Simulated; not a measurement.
Relaxed structures of C₂H₃OS (charge +1), singlet (PBE0-D4/def2-TZVP; forces vanish, vibrations not checked; lower isomers may exist, and structures with a doubtful reference or unclear bonds are left out; Å). Computed with an electronic-structure code (basis: def2-TZVPP); correlated methods freeze the cores.

(1) Rank them by CCSD(T) energy, lowest first, and give each one's height above the lowest. Links in brackets join atoms within 1.22 times the sum of their covalent radii (1.1 for two metals). (To be estimated.)
A.
C₂H₃OS ([OH][C]1[CH2][S]1), total charge +1
```
7
angstrom
O -1.3110 -0.8139 -0.4011
C -0.2135 -0.2948 -0.0573
C 0.5907 -0.1849 1.1277
S 1.0849 0.5752 -0.5344
H -1.5478 -0.6760 -1.3378
H 1.1912 -1.0360 1.4394
H 0.3072 0.5325 1.8938
```
B.
C₂H₃OS ([OH][C]1[CH][SH]1), total charge +1
```
7
angstrom
O -1.4088 -0.5251 -0.2778
C -0.2383 -0.2495 0.1574
C 0.7770 -0.2203 0.9466
S 1.1358 0.6369 -0.5972
H -1.9170 -1.0919 0.3282
H 1.3314 -0.4477 1.8424
H 0.8059 1.9271 -0.2994
```
C.
C₂H₃OS ([OH][CH][C][SH]), total charge +1
```
7
angstrom
O 1.1449 1.2274 -0.0554
C -0.5795 -0.3154 -0.2305
C 0.4927 0.1739 0.3613
S -2.0186 -0.7717 -0.6630
H -1.7065 -1.7058 -1.6099
H 0.8345 -0.3906 1.2345
H 1.9239 1.4069 0.4886
```

T1 diagnostic: at most 0.021.

Answers

(1) Computed: A (0.00 kcal/mol), C (19.87 kcal/mol), B (25.79 kcal/mol). Heights count from the lowest.

For scale, one of the runs: CCSD(T)/def2-TZVPP, 177 basis functions, launched by `dft run in.yaml --threads 2 --pin off --events-out ev --progress --plain --max-ram 4352MiB`. The run took 36 s on 2 CPU threads of an Arm Neoverse V2 (shared host), with 1.6 GiB of host memory at its peak.
